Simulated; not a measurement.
Input:

Input:
```yaml
crystal:
  periodic: [false, false, false]
  atoms:
    - {symbol: Li, position_ang: [-0.00000000, -0.00000000, -1.36098014]}
    - {symbol: Li, position_ang: [0.00000000, 0.00000000, 1.36098014]}
basis:
  gaussian:
    orbitals: def2-TZVPP
magnetization: {spin_polarized: false}
correlation: {method: ccsd_t, electrons: outside_noble_gas}
```

Question: Predict the final energy.

Answer: -14.90095 Eh (CCSD(T)/def2-TZVPP). The basis has 38 functions.
